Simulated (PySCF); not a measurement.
Molfile (atoms numbered from 1):
```
C4H5N
     RDKit          3D

 10 10  0  0  0  0  0  0  0  0999 V2000
    2.6874   -0.6944   -0.1700 N   0  0  0  0  0  0  0  0  0  0  0  0
    1.6173   -0.4642    0.1657 C   0  0  0  0  0  0  0  0  0  0  0  0
    0.2877   -0.1771    0.5733 C   0  0  0  0  0  0  0  0  0  0  0  0
   -0.4604    0.9296   -0.1299 C   0  0  0  0  0  0  0  0  0  0  0  0
   -0.8427   -0.4893   -0.3776 C   0  0  0  0  0  0  0  0  0  0  0  0
    0.1201   -0.3165    1.6351 H   0  0  0  0  0  0  0  0  0  0  0  0
    0.0571    1.4658   -0.9112 H   0  0  0  0  0  0  0  0  0  0  0  0
   -1.1100    1.5471    0.4714 H   0  0  0  0  0  0  0  0  0  0  0  0
   -0.5877   -0.9312   -1.3292 H   0  0  0  0  0  0  0  0  0  0  0  0
   -1.7599   -0.8651    0.0500 H   0  0  0  0  0  0  0  0  0  0  0  0
  1  2  3  0
  2  3  1  0
  3  4  1  0
  4  5  1  0
  5  3  1  0
  3  6  1  0
  4  7  1  0
  4  8  1  0
  5  9  1  0
  5 10  1  0
M  END
```

All values are calculated (PySCF 2.14.0 with density-fitted response routines): structure optimised with GFN2-xTB, NMR shieldings at PBE0/pcSseg-1/GIAO. Averaged over atoms made equivalent by symmetry, fast rotation or ring inversion, single conformer, in vacuum, non-relativistic.

References, each an isolated molecule treated in the same way: TMS for ¹³C (σ = 186.93 ppm), ¹H (σ = 31.72 ppm); ¹⁵N (σ = 267.73 ppm) against NH3.

```json
{"atoms": "C4/C5", "nucleus": "¹³C", "count": "2", "Hirshfeld charge": "-0.07", "δ (ppm)": "10.1"}
{"atoms": "H7/H9", "nucleus": "¹H", "count": "2", "Hirshfeld charge": "0.06", "δ (ppm)": "0.94"}
{"atoms": "C2", "nucleus": "¹³C", "count": "1", "Hirshfeld charge": "0.08", "δ (ppm)": "126.7"}
{"atoms": "C3", "nucleus": "¹³C", "count": "1", "Hirshfeld charge": "-0.02", "δ (ppm)": "-2.8"}
{"atoms": "H6", "nucleus": "¹H", "count": "1", "Hirshfeld charge": "0.07", "δ (ppm)": "?"}
{"atoms": "H8/H10", "nucleus": "¹H", "count": "2", "Hirshfeld charge": "0.06", "δ (ppm)": "0.89"}
{"atoms": "N1", "nucleus": "¹⁵N", "count": "1", "Hirshfeld charge": "-0.24", "δ (ppm)": "?"}
```

Q: Estimate the values marked ?.

A: 
- H6: 1.12 ppm, hydrogen on a three-membered-ring carbon; cyclopropane-type protons are shielded by the ring
- N1: 290.5 ppm, nitrile nitrogen

Shifts are as computed. Against solution values, carbons near 30 ppm lie about +3 ppm off and those near 130 ppm about +5 ppm. Of 246 compounds with measured shifts, 49 miss one by over three times the rms of a fit or turn the order of signals round; such compounds aren't used in these exercises. Experimental scales use liquid or dissolved standards, which lie at an offset from isolated NH3 (liquid NH3: subtract about 20 ppm). Unscaled 15N shifts of sp2 nitrogen come out 20 to 40 ppm too high even then.

The PBE0/pcSseg-1 NMR shielding run behind this (10 atoms in its input) took 6.9 s of wall time on one thread (processor not recorded).
